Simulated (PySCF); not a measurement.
## Polarisability of `CC1=CC[PH2+]C1`

C₅H₁₀P (charge +1).
Structure used (GFN2-xTB, normal-mode sample at 1000 K), in Å, numbered top down from 1:
```xyz
16
C5H10P angstrom
C      2.0919   -0.6743    0.1857
C      0.7726   -0.2065    0.2033
C     -0.1426   -1.0963   -0.1648
C     -1.5581   -0.5745   -0.5615
P     -1.5602    1.0577   -0.1866
C      0.1995    1.1324    0.4476
H      2.7375    0.0060   -0.4638
H      2.1574   -1.7167   -0.1956
H      2.5311   -0.6035    1.2862
H      0.2378   -2.0769   -0.2407
H     -1.7233   -0.9685   -1.6030
H     -2.3862   -1.0893   -0.0295
H     -1.9897    1.6658   -1.4023
H     -2.3326    1.2358    1.0685
H      0.9973    1.7922   -0.1304
H      0.0563    1.4563    1.5497
```

Level: B3LYP/def2-SVPD (PySCF), static field, nuclei fixed, core orbitals frozen in the response. The polarisability tensor in these axes (au):

```
x   92.39 -2.08  6.86
y   -2.08 74.62  3.99
z    6.86  3.99 63.58
```

Q: Diagonalise the tensor; give its mean and Δα, where Δα² is half the sum of the squared differences of the eigenvalues.

A: Principal values 60.66, 75.91 and 94.01 au; mean 76.86 au = 11.39 Å³ = 12.67 × 10⁻⁴⁰ C²·m²/J; Δα = 28.91 au (38 % of the mean).

Q: In TDDFT the mean static polarisability is Σ f/ω² over all singlet excitations (ω in hartree). How much of it do the 5 lowest give? Their energies (eV) and oscillator strengths: 4.08, 0.0020; 4.53, 0.0016; 5.72, 0.0191; 6.38, 0.1349; 6.76, 0.0536.

A: They add up to 3.90 au, 5.1 % of the 76.86 au; the largest single term is 2.46 au, from the state at 6.38 eV. Terms in order: 0.09, 0.06, 0.43, 2.46, 0.87 au. Higher excitations give the rest. The strengths listed sum to 0.211.

Q: What depolarisation ratio follows for Rayleigh scattering of linearly polarised light, taking the static tensor?

A: ρ = 3Δα²/(45ᾱ² + 4Δα²) = 2507.7/(265841 + 3343.6) = 0.00932.

Q: Traceless (Buckingham) quadrupole moment about the centre of nuclear charge: eigenvalues?

A: -8.95, -2.98, 11.93 D·Å. The values depend on the origin, since the species is charged. The electronic extent ⟨r²⟩ about the same centre is 734 bohr², a root-mean-square distance of 1.95 Å for the 54 electrons.

This is a thermally displaced structure (GFN2-xTB, normal-mode sample at 1000 K), isolated molecule.

These values come from a run that also computed excited states. Rough CPU time on one thread of a shared machine: about 70 s.

The TDDFT B3LYP/def2-SVPD run behind this (16 atoms in its input) took 66 s of wall time on one thread (processor not recorded).
